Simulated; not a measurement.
A nudged elastic band was laid between two geometries of CH4BO (7 atoms, charge 0, multiplicity 2).

Method: UKS B3LYP-D4/STO-3G.

```yaml
movable_images: 5
climbing_image: yes
spring: 5.0 eV/Å²
optimiser: quadratic models (default)
start_path: through a guess of the saddle point
force_threshold: 0.03 eV/Å
iteration_limit: 60
end_points: relaxed
```

Initial state:

```xyz
7
Properties=species:S:1:pos:R:3
B -1.355 -0.278 -0.399
C 0.113 0.076 0.030
O 0.936 -1.117 0.327
H -2.154 0.546 -0.668
H 0.569 0.695 -0.785
H 0.056 0.764 0.913
H 1.836 -0.686 0.582
```

Final state:

```xyz
7
Properties=species:S:1:pos:R:3
B -1.078 0.332 0.148
C 0.309 -0.037 -0.271
O 1.199 -0.579 0.659
H -1.808 0.785 -0.645
H 0.725 0.079 -1.291
H -1.423 0.170 1.254
H 2.075 -0.749 0.146
```

Task: What changes between the two ends?

Result: Bonds broken: C2–H6. Bonds formed: B1–H6.

Task: Give the energies along the band, and the barrier.

Result: It converged. The highest image is number 2 of 0 to 6, 66.6 kJ/mol above the first end and 276.0 kJ/mol above the last; the last end lies 209.4 kJ/mol below the first. Neighbouring images differ by up to 1.2 eV, so the band resolves the path poorly. A vibrational analysis at the climbing image gives one clearly imaginary mode, 922i cm⁻¹: a first-order saddle point. Limits of this set-up: minimal basis.

```json
{"image": "0", "path coordinate (Å)": "0.00", "energy (kJ/mol)": "0.0", "C2–H6 (Å)": "1.12", "B1–H6 (Å)": "2.19"}
{"image": "1", "path coordinate (Å)": "0.45", "energy (kJ/mol)": "23.7", "C2–H6 (Å)": "1.16", "B1–H6 (Å)": "1.81"}
{"image": "2", "path coordinate (Å)": "0.90", "energy (kJ/mol)": "66.6", "C2–H6 (Å)": "1.43", "B1–H6 (Å)": "1.37"}
{"image": "3", "path coordinate (Å)": "1.35", "energy (kJ/mol)": "-21.6", "C2–H6 (Å)": "1.85", "B1–H6 (Å)": "1.18"}
{"image": "4", "path coordinate (Å)": "1.81", "energy (kJ/mol)": "-139.8", "C2–H6 (Å)": "2.14", "B1–H6 (Å)": "1.16"}
{"image": "5", "path coordinate (Å)": "2.26", "energy (kJ/mol)": "-193.5", "C2–H6 (Å)": "2.26", "B1–H6 (Å)": "1.17"}
{"image": "6", "path coordinate (Å)": "2.72", "energy (kJ/mol)": "-209.4", "C2–H6 (Å)": "2.32", "B1–H6 (Å)": "1.17"}
```

Task: What is the geometry of the highest image?

Result: 
```xyz
7
Properties=species:S:1:pos:R:3
B -1.316 -0.104 -0.025
C 0.165 -0.118 -0.183
O 1.016 -1.048 0.442
H -1.992 0.613 -0.652
H 0.705 0.639 -0.805
H -0.528 0.636 0.818
H 1.949 -0.619 0.406
```

The run took 27 s on 1 thread of Intel(R) Xeon(R) 6975P-C (Granite Rapids), with other jobs on the host, peak memory 0.11 GiB.
